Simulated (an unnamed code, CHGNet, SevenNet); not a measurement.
## Chalcopyrite AgGaS2: lattice parameter c by level of theory

No measured value is used here.

```csv
level (code),value (Å)
CHGNet 0.3.0,10.543
CHGNet-r²SCAN,10.193
SevenNet-l3i5,10.600
LDA (unnamed code),10.432
PBE (unnamed code),10.622
PBEsol (unnamed code),10.497
r²SCAN (unnamed code),10.389
HSE06 (unnamed code),10.461
```

Cutoffs and k meshes differ between the levels. The unnamed code's density-functional and Hartree–Fock values are scalar-relativistic unless marked +SOC, with PAW data made under PBE.

Machine-learned potentials (CHGNet 0.3.0, CHGNet-r²SCAN, SevenNet-l3i5) are trained on DFT data: a solid inside that data is no test of them.

The unnamed code is a first-principles code.
